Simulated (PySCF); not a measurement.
# C5H7Cl: runs on many settings, part 2 of 2

PySCF 2.14.0. Atoms count from 0.

## Step 5: Shielding tensors: KT2/pcSseg-1

Job settings and geometry (Å):

```
{"job": {"kind": "nmr", "xc": "KT2", "basis": "pcSseg-1", "pop": true, "scf": {"damp": 0.3}}, "charge": 0, "multiplicity": 1}
C      2.026092     0.087159     0.125593
C      0.715801     0.039582     0.021227
C     -0.393358     1.000961     0.362405
C     -1.394053    -0.134655     0.100197
Cl    -2.687719     0.238434    -1.060631
C     -0.256619    -1.017214    -0.435774
H      2.530513     0.958794     0.506432
H      2.646209    -0.742530    -0.168196
H     -0.390067     1.406415     1.372888
H     -0.480619     1.823089    -0.346767
H     -1.879300    -0.521759     0.995261
H     -0.161058    -1.997977     0.027428
H     -0.280212    -1.139813    -1.517792
```

Level: GIAO KT2/pcSseg-1 NMR shielding, non-relativistic, gas phase.

The program printed:

```text
damping 0.30 in the first 6 cycles
final grid: 105392 points
cycle   1  E = -661.6629158875  dE =  6.388e-01  |g| = 4.740e-01  |ddm| = 3.372e+00
cycle   2  E = -661.7027176066  dE = -3.980e-02  |g| = 2.825e-01  |ddm| = 7.303e-01
cycle   3  E = -661.7131303469  dE = -1.041e-02  |g| = 1.999e-01  |ddm| = 4.852e-01
cycle   4  E = -661.7159015659  dE = -2.771e-03  |g| = 1.701e-01  |ddm| = 3.673e-01
cycle   5  E = -661.7137579180  dE =  2.144e-03  |g| = 1.929e-01  |ddm| = 3.432e-01
cycle   6  E = -661.6662877476  dE =  4.747e-02  |g| = 4.496e-01  |ddm| = 5.916e-01
cycle   7  E = -661.4316170040  dE =  2.347e-01  |g| = 1.029e+00  |ddm| = 1.305e+00
cycle   8  E = -661.7232266717  dE = -2.916e-01  |g| = 5.640e-02  |ddm| = 8.993e-01
cycle   9  E = -661.7238200176  dE = -5.933e-04  |g| = 3.435e-02  |ddm| = 1.085e-01
cycle  10  E = -661.7241325139  dE = -3.125e-04  |g| = 3.403e-03  |ddm| = 4.062e-02
cycle  11  E = -661.7241353196  dE = -2.806e-06  |g| = 1.440e-03  |ddm| = 5.538e-03
cycle  12  E = -661.7241358210  dE = -5.015e-07  |g| = 2.825e-04  |ddm| = 1.677e-03
cycle  13  E = -661.7241358398  dE = -1.876e-08  |g| = 1.082e-04  |ddm| = 3.469e-04
cycle  14  E = -661.7241358426  dE = -2.763e-09  |g| = 1.652e-05  |ddm| = 1.404e-04
cycle  15  E = -661.7241358426  dE = -6.548e-11  |g| = 5.613e-06  |ddm| = 2.897e-05
converged SCF energy = -661.7241358426

GIAO shielding tensors (ppm)
atom      isotropic    diamagn.    paramagn.     s11        s22        s33       span
  0 C       78.853     252.926    -174.073    -21.147     97.665    160.040    181.187
  1 C       44.649     261.248    -216.599    -51.867     37.789    148.023    199.890
  2 C      136.378     247.777    -111.400    113.184    132.270    163.679     50.496
  3 C      130.359     250.265    -119.906     98.330    127.917    164.829     66.499
  4 Cl     741.892    1147.764    -405.872    560.202    631.692   1033.782    473.580
  5 C      136.420     247.777    -111.357    113.224    132.304    163.732     50.508
  6 H       26.501      30.212      -3.711     23.096     25.784     30.623      7.526
  7 H       26.501      30.209      -3.708     23.096     25.783     30.624      7.528
  8 H       28.116      29.992      -1.875     25.035     26.931     32.384      7.348
  9 H       28.432      29.259      -0.827     25.161     28.697     31.437      6.275
 10 H       27.121      29.656      -2.535     22.165     26.643     32.557     10.392
 11 H       28.117      29.987      -1.870     25.032     26.930     32.390      7.358
 12 H       28.433      29.256      -0.823     25.165     28.690     31.444      6.279
```

Wall time 25 s (1 thread of Intel Xeon Platinum 8488C, shared host); peak memory 0.64 GiB.

In short: δ C1 140.9, C0 106.7, C3 55.2, C2 49.2, H6 5.12, H10 4.50 ppm (means over like atoms).

## Step 6: Excited states and response: PBE/cc-pCVDZ

Same as in step 5 but for these lines:

```diff
@@ -1,2 +1,2 @@
-{"job": {"kind": "nmr", "xc": "KT2", "basis": "pcSseg-1", "pop": true, "scf": {"damp": 0.3}}, "charge": 0, "multiplicity": 1}
+{"job": {"kind": "uv", "xc": "PBE", "basis": "cc-pCVDZ", "nstates": 25, "ntriplets": 5, "tda": true, "scf": {"max_cycle": 68}}, "charge": 4, "multiplicity": 1}
 C      2.026092     0.087159     0.125593
```

Method: PBE/cc-pCVDZ.

The program printed:

```text
KeyError: 'Element h (Z=1) not found in basis cc-pCVDZ version 0'
```

Run time: 0.02 s. Hardware: 1 thread of Intel Xeon Platinum 8488C, shared host.

Why it failed: The basis cc-pCVDZ has no functions for an element of the molecule, so the input was refused before any integral. Cure: choose a basis that covers all elements.

## Step 7: Run by run: NMR shifts

Shifts (ppm) of some atoms, chosen among heavy atoms and hydrogens apart, means over like atoms, with basis size and wall time:

| run | C1 | C0 | C3 | C2 | H6 | H10 | H8 | functions | time |
| --- | --- | --- | --- | --- | --- | --- | --- | --- | --- |
| revPBE/pcSseg-1 | 146.8 | 111.4 | 55.3 | 47.6 | 5.25 | 4.40 | 3.38 | 144 | 39 s |
| KT2/pcSseg-1 | 140.9 | 106.7 | 55.2 | 49.2 | 5.12 | 4.50 | 3.51 | 144 | 25 s |

## Step 8: Summary of results

This closing draws on all 2 parts.

```
                                                                 quantity                                            value
13C shifts against TMS (revPBE/pcSseg-1, means over atoms taken as alike)                     146.8, 111.4, 55.3, 47.6 ppm
 1H shifts against TMS (revPBE/pcSseg-1, means over atoms taken as alike)                       5.25, 4.40, 3.38, 3.09 ppm
                                       shieldings of Cl (revPBE/pcSseg-1)                                    Cl4 732.5 ppm
                                    surface potential, least and greatest                               -0.69 V and 0.91 V
                       largest coupling of the table (mPW1PW91/def2-TZVP)                         1J(C,H) C3–H10, 150.8 Hz
                                                 range of the shift of C1                               140.9 to 146.8 ppm
                                            property runs in this session  5, of which 2 failed and 0 gave unsound results
```

**Reading.** Single values in the summary come from the first run of each kind that ended normally (revPBE/pcSseg-1; mPW1PW91/def2-TZVP), which need not be the best level. C1 (fully substituted alkene carbon) lies farthest downfield among carbon, at 146.8 ppm; an sp2 carbon of a C=C bond. H6, H7 (mean) (hydrogen on a terminal =CH2 carbon) lies farthest downfield among hydrogen, at 5.25 ppm; a vinylic proton, deshielded by the sp2 carbon and the C=C anisotropy. At revPBE/pcSseg-1: The largest span, 493 ppm, is at Cl4, where the paramagnetic term is -413 ppm. By nearest atom (revPBE/pcSseg-1), the HOMO sits on C0, C1 about 36 % each and the LUMO on C0, C1 about 23 % each; Cl4 7 %. Of the pairs tabulated at mPW1PW91/def2-TZVP, C3–H10 couples most strongly (150.8 Hz; Fermi contact 149.7 Hz). Couplings across rotatable bonds belong to this one conformer; where others are populated, the observed values are averages. Among the atoms with a shift in every run: Across the 2 runs the shift of C1 moves most, between 140.9 (KT2/pcSseg-1) and 146.8 ppm (revPBE/pcSseg-1). Couplings from bases without tight functions are rough.
